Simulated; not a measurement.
Born–Oppenheimer molecular dynamics of C₂H₄F₂N₂ (10 atoms, charge 0, multiplicity 1). It starts from a relaxed structure.

Computed with UKS PBE-D4/STO-3G.

```
ensemble        : NVT, Nosé–Hoover chain
time step       : 0.5 fs
steps asked     : 233
set temperature : 200 K
thermostat      : time constant 50 fs, chain length 1
seed            : 769859
```

First frame:

```xyz
10
Properties=species:S:1:pos:R:3
F 0.631 -2.070 0.313
C 0.699 -0.774 -0.192
F 1.832 -0.667 -0.994
N -0.612 -0.260 -0.920
C -0.718 0.803 0.203
N 0.561 0.327 0.939
H -1.349 -1.009 -0.680
H -1.623 0.709 0.849
H -0.662 1.841 -0.204
H 1.324 1.048 0.689
```

(1) What does the run give?

(2) What happens to the structure?

(3) How do temperature and energy run in time?

Results:

(1) All steps were run.

| Property | Result |
| --- | --- |
| steps done | 233 |
| time covered | 116.5 fs |
| mean temperature over the second half | 173 K |
| spread of the potential energy over the second half | 6.2 meV per atom |
| mean potential energy of the second half above the start | 21.4 meV per atom |

The conserved energy stayed within 0.093 meV per atom of its start (net change 0.093 meV per atom), so the integration is sound. The mean temperature of the second half is 13 % below the set value. A run of 0.12 ps of so small a system gives no equilibrium averages. Limits of this set-up: minimal basis.

(2) The same pairs are bonded in the first frame and the last. Pairs count as bonded within 1.25 times the sum of covalent radii (0.12 Å more for H–H). The details hang on the random start.

(3) 
```json
{"time (fs)": "0.0", "T (K)": "200", "potential energy less start (eV)": "0.000", "conserved less start (meV/atom)": "0.00"}
{"time (fs)": "9.5", "T (K)": "93", "potential energy less start (eV)": "0.112", "conserved less start (meV/atom)": "0.02"}
{"time (fs)": "19.0", "T (K)": "102", "potential energy less start (eV)": "0.107", "conserved less start (meV/atom)": "0.02"}
{"time (fs)": "28.5", "T (K)": "93", "potential energy less start (eV)": "0.124", "conserved less start (meV/atom)": "0.03"}
{"time (fs)": "38.0", "T (K)": "141", "potential energy less start (eV)": "0.090", "conserved less start (meV/atom)": "0.03"}
{"time (fs)": "47.5", "T (K)": "150", "potential energy less start (eV)": "0.101", "conserved less start (meV/atom)": "0.04"}
{"time (fs)": "57.0", "T (K)": "66", "potential energy less start (eV)": "0.211", "conserved less start (meV/atom)": "0.06"}
{"time (fs)": "66.5", "T (K)": "122", "potential energy less start (eV)": "0.176", "conserved less start (meV/atom)": "0.05"}
{"time (fs)": "76.0", "T (K)": "157", "potential energy less start (eV)": "0.172", "conserved less start (meV/atom)": "0.06"}
{"time (fs)": "85.5", "T (K)": "224", "potential energy less start (eV)": "0.153", "conserved less start (meV/atom)": "0.06"}
{"time (fs)": "95.0", "T (K)": "154", "potential energy less start (eV)": "0.268", "conserved less start (meV/atom)": "0.06"}
{"time (fs)": "104.5", "T (K)": "174", "potential energy less start (eV)": "0.286", "conserved less start (meV/atom)": "0.05"}
{"time (fs)": "114.0", "T (K)": "262", "potential energy less start (eV)": "0.243", "conserved less start (meV/atom)": "0.06"}
```

Time of the run: 9.3 min on 1 thread of Arm Neoverse V2, with other jobs on the host, peak memory 0.11 GiB.
